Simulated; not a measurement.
The input, for the program:

```yaml
crystal:
  periodic: [false, false, false]
  atoms:
    - {symbol: Al, position_ang: [-0.002521, 0.005595, 0.002475]}
    - {symbol: H, position_ang: [0.618660, 1.416024, 0.628391]}
    - {symbol: H, position_ang: [-0.627474, -1.401821, 0.631409]}
    - {symbol: H, position_ang: [-0.632415, 1.409116, -0.630224]}
    - {symbol: H, position_ang: [0.708703, -1.573085, -0.695823]}
basis:
  gaussian: {orbitals: cc-pVDZ}
total_charge: 1
magnetization: {spin_polarized: false, initial_magnetization: 2}
correlation: {method: ccsd_t, electrons: all}
accuracy: high
```

```sh
$ dft run in.yaml --threads 1 --pin off --events-out ev --progress --plain --max-ram 2393MiB
```

Q: Roughly how long does this take on 1 thread of Arm Neoverse V1, shared host, and how much host memory?

A: 2.9 s wall and 0.17 GiB.

```
813 factors; integrals over basis functions are off by at most 3.1e-9 eV
mean field evaluation 1: about -6632.2562 eV, gradient 7.4e0 eV
mean field evaluation 2: about -6632.2588 eV, gradient 7.4e0 eV
mean field evaluation 4: about -6632.7656 eV, gradient 6.8e-1 eV
mean field evaluation 8: about -6632.7989 eV, gradient 8.9e-2 eV
mean field evaluation 16: about -6632.7220 eV, gradient 1.8e0 eV
mean field -6632.79898486 eV, -243.7508668211 hartree, gradient 8.5e-9 eV, S^2 2.000000; 0 other end points of the search recorded, 0 dependent functions left out
mean field evaluation 32: about -6632.9941 eV, gradient 2.7e0 eV
reference -6632.79898486 eV, -243.7508668211 hartree; 9, 7 occupied and 29, 31 virtual orbitals, 813 factors
second order -2.03857657 eV of doubles, -0.18035701 eV of singles
cycle   1  -2.67177273 eV  change   -4.5e-1 eV  update   6.2e-2
cycle   2  -2.89521485 eV  change   -2.2e-1 eV  update   3.1e-2
cycle   3  -2.91994631 eV  change   -2.5e-2 eV  update   1.5e-2
cycle   4  -2.92931918 eV  change   -9.4e-3 eV  update   6.5e-3
cycle   5  -2.93013226 eV  change   -8.1e-4 eV  update   2.9e-3
cycle   6  -2.93063769 eV  change   -5.1e-4 eV  update   1.1e-3
cycle   7  -2.93117320 eV  change   -5.4e-4 eV  update   4.1e-4
cycle   8  -2.93099052 eV  change    1.8e-4 eV  update   1.4e-4
cycle   9  -2.93094191 eV  change    4.9e-5 eV  update   5.2e-5
cycle  10  -2.93096691 eV  change   -2.5e-5 eV  update   2.0e-5
cycle  11  -2.93096757 eV  change   -6.6e-7 eV  update   7.5e-6
cycle  12  -2.93096657 eV  change    1.0e-6 eV  update   2.7e-6
cycle  13  -2.93096583 eV  change    7.4e-7 eV  update   9.2e-7
cycle  14  -2.93096670 eV  change   -8.7e-7 eV  update   3.5e-7
cycle  15  -2.93096674 eV  change   -3.7e-8 eV  update   1.2e-7
cycle  16  -2.93096670 eV  change    3.4e-8 eV  update   4.1e-8
cycle  17  -2.93096669 eV  change    1.2e-8 eV  update   2.3e-8
cycle  18  -2.93096669 eV  change    2.2e-9 eV  update   5.8e-8
cycle  19  -2.93096669 eV  change    3.6e-9 eV  update   2.3e-8
cycle  20  -2.93096669 eV  change   -3.7e-9 eV  update   8.7e-9
cycle  21  -2.93096669 eV  change   -1.9e-9 eV  update   3.3e-9
cycle  22  -2.93096669 eV  change  -7.5e-10 eV  update   1.1e-9
perturbative correction -0.05657006 eV, -0.0020789115 hartree
Total energy: -6635.78652162 eV, -243.8606567719 hartree
```
